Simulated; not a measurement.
Breaking the C1–H2 bond in CH3 (SMILES [CH3]) (multiplicity 2 held, fragments rigid). Energies count from the point at 1.079 Å.
Geometry at that point (charge 0, multiplicity 2):
```xyz
4

C      0.00000     0.00000     0.00000
H      1.06914    -0.14559    -0.00232
H     -0.66065    -0.85311     0.00453
H     -0.40850     0.99869    -0.00221
```

Signs of static correlation in 6-31G, with CASSCF(3,3), from runs.

| R (Å) | T1 of restricted CCSD | ⟨S²⟩ of UHF | largest double amplitude of restricted CCSD | weight of the CASSCF reference in MRCISD | CASSCF natural occupations |
|---|---|---|---|---|---|
| 0.863 | 0.014 | 0.760 | 0.040 | 0.963 | 1.99 1.00 0.01 |
| 0.971 | 0.014 | 0.760 | 0.043 | 0.963 | 1.99 1.00 0.01 |
| 1.079 | 0.015 | 0.762 | 0.047 | 0.963 | 1.98 1.00 0.02 |
| 1.187 | 0.016 | 0.765 | 0.049 | 0.963 | 1.97 1.00 0.03 |
| 1.295 | 0.018 | 0.772 | 0.061 | 0.962 | 1.96 1.00 0.04 |
| 1.457 | 0.021 | 0.805 | 0.107 | 0.962 | 1.93 1.00 0.07 |
| 1.619 | 0.026 | 0.960 | (withheld) | 0.962 | 1.89 1.00 0.11 |
| 1.888 | 0.040 | 1.356 | (withheld) | 0.962 | 1.79 1.00 0.21 |
| 2.158 | 0.065 | 1.577 | 0.347 | 0.962 | 1.63 1.00 0.37 |
| 2.482 | 0.123 | 1.692 | 0.428 | 0.963 | 1.42 1.00 0.58 |
| 2.913 | 0.250 | 1.744 | 0.300 | 0.963 | 1.22 1.00 0.78 |
| 3.453 | 0.343 | 1.761 | 0.082 | 0.963 | 1.09 1.00 0.91 |

Question: Some entries are withheld; supply them.

Answer: 
- 1.619, largest double amplitude of restricted CCSD: 0.157
- 1.888, largest double amplitude of restricted CCSD: 0.249

Doubts at one or more of the structures used: a restricted determinant that unrestricted orbitals would lower (RO-CCSD(T)/6-31G); other coupled-cluster roots lie near (RO-CCSD(T)/6-31G); T1 above 0.05 (RO-CCSD(T)/6-31G, U-CCSD(T)/6-31G); a spin-contaminated determinant (U-CCSD(T)/6-31G).
